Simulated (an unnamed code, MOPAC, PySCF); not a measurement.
Noncovalent pair: H2O (SMILES O) (first 3 atoms) with CH4 (SMILES C); geometry from B3LYP-D3(BJ)/def2-TZVP, rigid monomers moved along the line of their centres of mass till H3···C4 is 2.49 Å.
(charge 0, multiplicity 1):
```
atom    x (Å)    y (Å)    z (Å)
----  -------  -------  -------
O     -0.1179   0.4764  -0.5500
H      0.7118   0.0254  -0.3627
H     -0.4437   0.7588   0.3109
C     -0.0178  -0.0664   2.6185
H      0.9903   0.2476   2.3496
H     -0.6814   0.7984   2.6187
H     -0.3785  -0.8075   1.9064
H     -0.0034  -0.5024   3.6160
```

Monomers are frozen at their geometry in the pair; levels with a basis set take the counterpoise correction. Rows marked so take none.

Rows in STO-3G carry no dispersion term and start afresh at each structure. The state that PM6 reach isn't checked.

The values were computed with the unnamed code; MOPAC for PM6 (differences of heats of formation); PySCF for STO-3G rows. Each number belongs to the level named beside it.

Question: One of these levels gives -24.4 meV for the interaction energy. Which one is it?
A. PBE0/def2-TZVPPD
B. PM6
C. HF/STO-3G (no counterpoise)

Answer: B, PM6. The others give 60.1 (HF/STO-3G (no counterpoise)), 7.2 (PBE0/def2-TZVPPD)
